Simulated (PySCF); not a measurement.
**allylamine (SMILES C(C=C)N)**

Molfile (atoms numbered from 1):
```
C3H7N
     RDKit          3D

 11 10  0  0  0  0  0  0  0  0999 V2000
    1.7766    0.0518   -0.4555 C   0  0  0  0  0  0  0  0  0  0  0  0
    0.7140    0.2281    0.3163 C   0  0  0  0  0  0  0  0  0  0  0  0
   -0.5904   -0.4733    0.1324 C   0  0  0  0  0  0  0  0  0  0  0  0
   -1.6687    0.4980    0.0141 N   0  0  0  0  0  0  0  0  0  0  0  0
    2.7028    0.5841   -0.2736 H   0  0  0  0  0  0  0  0  0  0  0  0
    1.7586   -0.6379   -1.2944 H   0  0  0  0  0  0  0  0  0  0  0  0
    0.7480    0.9368    1.1406 H   0  0  0  0  0  0  0  0  0  0  0  0
   -0.7940   -1.0802    1.0226 H   0  0  0  0  0  0  0  0  0  0  0  0
   -0.5077   -1.1699   -0.7159 H   0  0  0  0  0  0  0  0  0  0  0  0
   -2.5681    0.0354   -0.0123 H   0  0  0  0  0  0  0  0  0  0  0  0
   -1.5721    1.0247   -0.8452 H   0  0  0  0  0  0  0  0  0  0  0  0
  1  2  2  0
  2  3  1  0
  3  4  1  0
  1  5  1  0
  1  6  1  0
  2  7  1  0
  3  8  1  0
  3  9  1  0
  4 10  1  0
  4 11  1  0
M  END
```

Level of theory: PySCF 2.14.0, quadratic response CAM-B3LYP/def2-TZVPD first hyperpolarisability, Taylor convention, gas phase. Geometry: PBE0-D3(BJ)/def2-TZVP.

Question: Give the tensor of the static β(0;0,0) in the axes of these coordinates.

Answer: In au, Taylor convention; rows are the first index (the induced dipole):
```csv
,xx,yy,zz,xy,xz,yz
x,-10.7,-15.0,+1.1,+13.4,+3.8,-1.6
y,+13.4,-0.6,-8.4,-15.0,-1.6,+8.8
z,+3.8,+8.8,+13.6,-1.6,+1.1,-8.4
```
Norm of βᵢ = ⅓ Σⱼ (βᵢⱼⱼ + βⱼᵢⱼ + βⱼⱼᵢ): 36.2 au, hyper-Rayleigh value 17.1 au.

Run time: the PySCF run behind this (11 atoms in its input) needed 20 s (wall time) on one thread of Arm Neoverse V1, with a peak memory of 0.79 GiB. The host was shared with other jobs, which can slow a run.
